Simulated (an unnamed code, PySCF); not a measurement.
Wanted: the gas-phase enthalpy of formation of CC(F)(F)F [1,1,1-trifluoroethane] at 298 K. Reaction (SMILES): CC(F)(F)F + 3 C (CH4) → CC (C2H6) [ethane] + 3 CF (CH3F) [fluoromethane]; bond separation energy.

Structures are relaxed separately at B3LYP-D3(BJ)/def2-TZVP in the unnamed code. Cores are frozen in the correlated levels unless marked. Open shells are spin-unrestricted. Spin-orbit coupling is left out. Non-relativistic. CBS marks a two-point X^-3 extrapolation of the correlation energy; Hartree-Fock from the larger set. The bracket is a focal-point correction in the basis named. Thermal terms are rigid-rotor harmonic-oscillator values from B3LYP-D3(BJ) frequencies (unnamed code or PySCF) at 298.15 K and 1 atm. 1 Eh = 627.5095 kcal/mol. PBE is always shown; the other two functionals were drawn at random. The atomisation route leaves out scalar relativity and anharmonic zero-point terms, the atoms' spin-orbit terms, and in the frozen-core level the core correlation. Atomic data: G2/97 table in ASE.

Tabulated enthalpies of formation of the partners: C (CH4) -17.8 kcal/mol, ATcT 1.112; CC (C2H6) -20.0 kcal/mol, ATcT 1.112; CF (CH3F) -56.5 kcal/mol, ATcT 1.112. G2/97 and CRC values are older and not checked against later work.

| level | computed ΔH of the reaction (kcal/mol) | ΔHf by atomisation and measured atoms (kcal/mol) |
|---|---|---|
| PBE/def2-TZVPD (unnamed code) | 42.4 | -203.6 |
| PBE0-D4/def2-TZVPD (unnamed code + dftd4) | 43.6 | -183.3 |
| wB97X-V/def2-TZVPD (unnamed code) | 43.2 | -181.9 |
| RI-MP2/CBS(cc-pVTZ,cc-pVQZ)+[CCSD(T)-MP2]/cc-pVTZ (unnamed code) | 43.8 | -181.0 |

Problem. Derive ΔHf from the reaction at each level, and compare how far the levels part by the two routes.

Solution. 
The partners sum to -136.1 kcal/mol (products minus other reactants), so ΔHf = (-136.1 - ΔH):
- PBE/def2-TZVPD: -178.5; errors -0.5 by the reaction, -25.6 by atomisation
- PBE0-D4/def2-TZVPD: -179.7; errors -1.7 by the reaction, -5.3 by atomisation
- wB97X-V/def2-TZVPD: -179.3; errors -1.3 by the reaction, -3.9 by atomisation
- RI-MP2/CBS(cc-pVTZ,cc-pVQZ)+[CCSD(T)-MP2]/cc-pVTZ: -179.9; errors -1.9 by the reaction, -3.0 by atomisation
All levels span 1.4 kcal/mol by the reaction and 22.6 by atomisation; without PBE they span 0.6 and 2.3. The errors are against the measured -178.0 kcal/mol (CRC Handbook).
